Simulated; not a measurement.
The input, for the program:

```yaml
crystal:
  periodic: [false, false, false]
  atoms:
    - {symbol: F, position_ang: [0.000000, 0.000000, 0.000000]}
    - {symbol: S, position_ang: [0.000000, 0.000000, 1.362000]}
basis:
  gaussian: {orbitals: 6-31G}
total_charge: 1
magnetization: {spin_polarized: false, initial_magnetization: 2}
correlation: {method: sc_nevpt2, electrons: outside_noble_gas, active_space: {window: {electrons: 4, orbitals: 3}}}
```

```sh
$ dft run in.yaml --threads 1 --pin off --events-out ev --progress --plain --max-ram 2393MiB
```

Log:

```
218 factors; integrals over basis functions are off by at most 1.8e-4 eV
mean field evaluation 1: about -13503.7465 eV, gradient 4.3e1 eV
mean field evaluation 2: about -13503.9416 eV, gradient 4.3e1 eV
mean field evaluation 4: about -13507.1552 eV, gradient 3.7e0 eV
mean field evaluation 8: about -13507.2249 eV, gradient 2.2e-1 eV
mean field evaluation 16: about -13507.2251 eV, gradient 1.8e-6 eV
mean field -13507.22513101 eV, -496.3813680386 hartree, gradient 1.8e-6 eV, S^2 2.000000; 0 other end points of the search recorded, 0 dependent functions left out
reference -13507.22513101 eV, -496.3813680386 hartree; 13, 11 occupied and 9, 11 virtual orbitals, 218 factors
state -13507.22513101 eV, -496.3813680386 hartree
state -13507.22513101 eV, -496.3813680386 hartree; corrected -13511.47569095 eV, -496.5375732352 hartree
WARN: 1 active orbitals are nearly empty or full. The corrections depend on them more than the energy does, and are more stable in an active space without them
Total energy: -13511.47569095 eV, -496.5375732352 hartree
```

Ran on 1 thread of Arm Neoverse V1, shared host: 0.27 s wall, 0.06 GiB peak host memory.
